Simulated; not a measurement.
Program: an electronic-structure code.

input.yaml

```yaml
crystal:
  periodic: [false, false, false]
  atoms:
    - { symbol: B, position_ang: [-0.016266, -0.277774, -0.157732] }
    - { symbol: H, position_ang: [0.013331, -0.786425, 0.948344] }
    - { symbol: H, position_ang: [0.989707, 0.031088, -0.759343] }
    - { symbol: "N", position_ang: [-1.265887, -0.124881, -0.783633] }
    - { symbol: H, position_ang: [-2.144194, -0.447607, -0.374664] }
    - { symbol: H, position_ang: [-1.370946, 0.228028, -1.736463] }
    - { symbol: O, position_ang: [-0.300127, 2.246485, 1.035551] }
    - { symbol: H, position_ang: [-0.935432, 1.77709, 0.457924] }
    - { symbol: H, position_ang: [-0.364487, 1.730296, 1.861417] }
basis:
  gaussian: { orbitals: def2-SVP }
hamiltonian:
  xc: pbe
neb:
  order_check: false
  images: 7
  f_tol: 0.05
  max_iterations: 3
  final_atoms:
    - { symbol: B, position_ang: [-0.35600439, 0.11846809, -0.67354466] }
    - { symbol: H, position_ang: [0.60611002, 1.37316878, 3.49133805] }
    - { symbol: H, position_ang: [0.64561776, -0.52461564, -0.92947791] }
    - { symbol: "N", position_ang: [-1.49964021, -0.02497571, -1.49289107] }
    - { symbol: H, position_ang: [-1.50610525, -0.65288508, -2.2954694] }
    - { symbol: H, position_ang: [-2.38441968, 0.46705207, -1.36014595] }
    - { symbol: O, position_ang: [-0.28665268, 0.95337142, 0.42198457] }
    - { symbol: H, position_ang: [-1.10969769, 1.44879914, 0.58499104] }
  initial_path: idpp
```

Launched with:

```bash
$ dft run input.yaml --threads 2 --pin off --max-ram 3072MiB --backend cpu --events-out ev --progress --plain --runs-dir out
```

Problem. What does the program answer?

Solution. The input was rejected before any iteration.

```
Error: invalid value for `neb.final_atoms`: lists 8 atoms but crystal.atoms has 9 — the final endpoint must contain the same atoms in the same order
```

Cost: the PBE/def2-SVP path search behind this (9 atoms in its input) lasted 0.04 s of wall time on 2 threads of Intel Xeon Platinum 8259CL (Skylake/Cascade Lake). The host was shared, so the time is rough. The program was a development build.
